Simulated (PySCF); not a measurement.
## Excitation energies in several basis sets

Compound: C5H8.
InChI=1S/C5H8/c1-4-5(2)3/h1H2,2-3H3

TDDFT with PBE0 (PySCF), vertical singlets, core orbitals frozen in the response, spherical d and f functions. Geometry: PBE0-D3(BJ)/def2-SVP; no solvent, vibrations or thermal averaging.

**Question.** How do the low singlets change with the basis? Take 6-31G*, 6-31+G*, def2-SVP, def2-SVPD, aug-cc-pVDZ, def2-TZVP and def2-TZVPD.

**Answer.** 

```
      basis  functions  diffuse  S1 (eV)  S2 (eV)  S3 (eV)  S4 (eV)  S5 (eV)  LUMO (eV)  α (au)
     6-31G*         86       no     5.73     6.40     7.34     8.22     8.50       1.04    54.9
    6-31+G*        106      yes     5.51     6.27     6.33     6.89     6.90       0.42    62.5
   def2-SVP        110       no     5.66     6.38     7.23     7.60     8.07       0.76    57.8
  def2-SVPD        164      yes     5.55     6.35     6.41     7.08     7.08       0.50    66.5
aug-cc-pVDZ        187      yes     5.46     5.77     6.29     6.38     6.42      -0.06    68.3
  def2-TZVP        203       no     5.53     6.33     6.92     7.07     7.68       0.53    64.9
 def2-TZVPD        257      yes     5.49     6.05     6.31     6.70     6.83       0.30    68.0
```

States are compared by their number. Against the largest diffuse basis here (def2-TZVPD, itself not a converged limit), sets without diffuse functions differ by up to 0.24 eV in S1 and 1.67 eV in S5; the smaller diffuse sets differ by up to 0.06 and 0.41 eV. State by state, the largest deviation of a set without diffuse functions is S1 0.24, S2 0.35, S3 1.03, S4 1.51, S5 1.67 eV. The same number needn't mean the same state in each row. Against def2-TZVPD the polarisability deviates by -19% in 6-31G*, -8% in 6-31+G*, -15% in def2-SVP, -2% in def2-SVPD, 0% in aug-cc-pVDZ, -5% in def2-TZVP. A single + in a Pople set puts diffuse functions on heavy atoms only.

Wall time of the runs with 13 atoms in the input: TDDFT PBE0/6-31G*, 6.7 s; TDDFT PBE0/6-31+G*, 8.4 s; TDDFT PBE0/def2-SVP, 8.5 s; TDDFT PBE0/aug-cc-pVDZ, 17 s; TDDFT PBE0/def2-TZVP, 20 s; TDDFT PBE0/def2-TZVPD, 28 s; TDDFT PBE0/def2-SVPD, 55 s. They ran on one thread (processor not recorded). The times give a sense of scale, and aren't a controlled comparison.
